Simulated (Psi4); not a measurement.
# N2H (dinitrogen monohydride) at UCCSD/aug-cc-pVTZ (sweep point 9)

What is the vertical electron affinity of N2H (dinitrogen monohydride) at UCCSD/aug-cc-pVTZ (sweep point 9)? 

Program for the calculation: Psi4 1.11.

2 further runs of the same task are left out: 1 that didn't finish, 1 set aside as unsound or not needed.

### 1 The system as given

N2H: 3 atoms, total charge 0, spin state doublet. As SMILES, `[N]=N`. The shape is that of a PBE0-D4/def2-TZVP optimisation.

Bond lengths: N1–N2 1.165 Å, N2–H3 1.057 Å. Angles: N1–N2–H3 117.5°.

### 2 The energy at UCCSD/aug-cc-pVTZ (sweep point 9)

File input.dat:

```
memory 1600 mb

molecule mol {
  0 2
  N      0.710530    -0.606720     0.326180
  N     -0.268660    -0.217710    -0.170100
  H     -0.441870     0.824430    -0.156080
  symmetry c1
}

set {
  basis           aug-cc-pVTZ
  reference       uhf
  puream          true
  scf_type        pk
  num_frozen_docc 2
  maxiter         100
}

energy('ccsd')
```

Run with:

```console
$ psi4 -i input.dat -o output.dat -n 1
```

output.dat:

```text
[...]
  Running in c1 symmetry.
[...]
  Nuclear repulsion =   27.719687010035415
[...]
  Multiplicity = 2
[...]
  Nalpha       = 8
  Nbeta        = 7
[...]
    Number of basis functions: 115
[...]
   @UHF iter   1:  -109.43077423850468   -7.70709e-01   1.93677e-03 DIIS/ADIIS
[...]
   @UHF iter  18:  -109.46992672889051   -3.29692e-11   9.97961e-09 DIIS
[...]
   @S^2 Observed:                8.476044786E-01
[...]
    Orbital Energies [Eh]
    ---------------------
    Alpha Occupied:
       1A    -15.662427     2A    -15.644510     3A     -1.427659
       4A     -0.913779     5A     -0.716015     6A     -0.638185
       7A     -0.573267     8A     -0.389830
    Alpha Virtual:
       9A      0.029920    10A      0.083597    11A      0.100804
      12A      0.114487    13A      0.130094    14A      0.149587
      15A      0.159089    16A      0.165478    17A      0.194055
      18A      0.244604    19A      0.263535    20A      0.282668
      21A      0.305948    22A      0.398372    23A      0.468117
      24A      0.479667    25A      0.480581    26A      0.524912
[...]
  @UHF Final Energy:  -109.46992672889051
   => Energetics <=
    Nuclear Repulsion Energy =             27.7196870100354147
    One-Electron Energy =                -203.1593283928499432
    Two-Electron Energy =                  65.9697146539240151
    Total Energy =                       -109.4699267288905133
  UHF NO Occupations:
  HONO-2 :    6  A 1.9937361
  HONO-1 :    7  A 1.9604624
[...]
 Multipole Moments:
 ------------------------------------------------------------------------------------
     Multipole            Electronic (a.u.)      Nuclear  (a.u.)        Total (a.u.)
 ------------------------------------------------------------------------------------
 L = 1.  Multiply by 2.5417464519 to convert [e a0] to [Debye]
 Dipole X            :          0.3973579           -0.6278990           -0.2305412
 Dipole Y            :         -0.4072059            1.1239941            0.7167882
 Dipole Z            :          0.0000000            0.0000000            0.0000000
 Magnitude           :                                                    0.7529505
[...]
      * MP2 total energy                      = -109.835788161084054
[...]
      * CCSD total energy                     = -109.855656610317766
[...]
```

Run time: 2.3 min. Hardware: 1 thread of Intel Xeon at 2.70GHz, shared host; peak memory 1.4 GiB.

### 3 The singlet anion at the same level

File input.dat:

```
memory 1600 MB

molecule system {
  -1 1
  N      0.710530    -0.606720     0.326180
  N     -0.268660    -0.217710    -0.170100
  H     -0.441870     0.824430    -0.156080
  symmetry c1
}

set {
  reference       rhf
  puream          true
  scf_type        pk
  num_frozen_docc 2
}

energy('ccsd/aug-cc-pVTZ')
```

Run with:

```console
$ psi4 -i input.dat -o output.dat -n 1
```

output.dat:

```text
[...]
  Running in c1 symmetry.
[...]
  Nuclear repulsion =   27.719687010035415
[...]
  Multiplicity = 1
[...]
  Nalpha       = 8
  Nbeta        = 8
[...]
    Number of basis functions: 115
[...]
   @RHF iter   1:  -109.27719784598895   -6.17133e-01   3.94888e-03 DIIS/ADIIS
[...]
   @RHF iter  14:  -109.40019169703837   -7.51470e-11   6.40269e-09 DIIS
[...]
    Orbital Energies [Eh]
    ---------------------
    Doubly Occupied:
       1A    -15.343486     2A    -15.290514     3A     -1.085265
       4A     -0.578637     5A     -0.353243     6A     -0.288319
       7A     -0.254054     8A      0.002922
[...]
  @RHF Final Energy:  -109.40019169703837
   => Energetics <=
    Nuclear Repulsion Energy =             27.7196870100354147
    One-Electron Energy =                -207.8585651295210255
    Two-Electron Energy =                  70.7386864224472447
    Total Energy =                       -109.4001916970383661
[...]
 Multipole Moments:
 ------------------------------------------------------------------------------------
     Multipole            Electronic (a.u.)      Nuclear  (a.u.)        Total (a.u.)
 ------------------------------------------------------------------------------------
 L = 1.  Multiply by 2.5417464519 to convert [e a0] to [Debye]
 Dipole X            :          0.4172886           -0.6278990           -0.2106104
 Dipole Y            :         -0.8694943            1.1239941            0.2544998
 Dipole Z            :          0.0000000            0.0000000            0.0000000
 Magnitude           :                                                    0.3303436
[...]
      * MP2 total energy                      = -109.821904246159903
[...]
      * CCSD total energy                     = -109.828583530892303
[...]
```

It took 80 s on 1 thread of Intel Xeon at 2.70GHz, shared host; peak memory 1.4 GiB.

### 4 Outcome

At UCCSD/aug-cc-pVTZ (sweep point 9), 2 core orbitals frozen:

| quantity | value |
| --- | --- |
| doublet N2H: total energy | -109.85566 Eh |
| doublet N2H: HOMO energy (Hartree–Fock orbitals) (highest over α and β) | -10.61 eV |
| doublet N2H: LUMO energy (Hartree–Fock orbitals) (lowest over α and β) | 0.81 eV |
| doublet N2H: correlation energy (2 core orbitals frozen) | -385.7 mEh |
| doublet N2H: ⟨S²⟩ of the reference determinant | 0.848 |
| doublet N2H: T1 diagnostic | 0.056 |
| singlet anion: total energy | -109.82858 Eh |
| singlet anion: HOMO energy (Hartree–Fock orbitals) | 0.08 eV |
| singlet anion: LUMO energy (Hartree–Fock orbitals) | 4.42 eV |
| singlet anion: HOMO–LUMO gap (to an unbound level, set by the basis) | 4.34 eV |
| singlet anion: correlation energy (2 core orbitals frozen) | -428.4 mEh |
| singlet anion: T1 diagnostic | 0.106 |
| vertical electron affinity (to the singlet anion) | -0.737 eV |

**Reading.** The anion lies 0.74 eV (17.0 kcal/mol) above the neutral: the electron isn't bound at this level, and such a value depends on the basis. The T1 diagnostic (doublet N2H) of 0.056 is above the customary mark for such species, so a single reference may not serve. The T1 diagnostic (singlet anion) of 0.106 is above the customary mark for such species, so a single reference may not serve. The HOMO (singlet anion) lies at positive energy, 0.08 eV: the electron is unbound at this level or held by a compact basis; values depend on the basis.
